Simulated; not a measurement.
1T (CdI2-type) CdI2, treated with r²SCAN (PAW).

Run with plane-wave cutoff 600 eV, 12×12×6 k mesh (along the axes of the cell as run), scalar-relativistic PAW data made under PBE.

Cell (measured lattice):

```cif
data_CdI2
_chemical_formula_sum 'Cd1 I2'
_space_group_name_H-M_alt 'P-3m1'
_space_group_IT_number 164
_space_group_name_Hall '-P 3 2"'
_cell_length_a 4.24400
_cell_length_b 4.24400
_cell_length_c 6.85900
_cell_angle_alpha 90.000
_cell_angle_beta 90.000
_cell_angle_gamma 120.000
loop_
_atom_site_label
_atom_site_type_symbol
_atom_site_symmetry_multiplicity
_atom_site_Wyckoff_symbol
_atom_site_fract_x
_atom_site_fract_y
_atom_site_fract_z
_atom_site_occupancy
Cd1 Cd 1 a 0.00000 0.00000 0.00000 1
I1 I 2 d 0.66667 0.33333 0.25046 1
```

Q: Give the computed Voigt–Reuss–Hill bulk modulus, elastic constant C44, elastic constant C13, Poisson ratio, elastic constant C11, elastic constant C12, elastic constant C33 and elastic constant C66.

A: 
* **Voigt–Reuss–Hill bulk modulus**: 21.2 GPa
* **elastic constant C44**: 5.79 GPa
* **elastic constant C13**: 10.9 GPa
* **Poisson ratio**: 0.305
* **elastic constant C11**: 47.5 GPa
* **elastic constant C12**: 19.2 GPa
* **elastic constant C33**: 25.8 GPa
* **elastic constant C66**: 14.2 GPa

Note: the cell isn't this level's own, so it is under some stress, which shifts stiffness and frequencies.

Elastic constants are with the ions relaxed.

Spin–orbit coupling is not included.

Computed values are for the static lattice.

The result took around 50 core-minutes (rough).
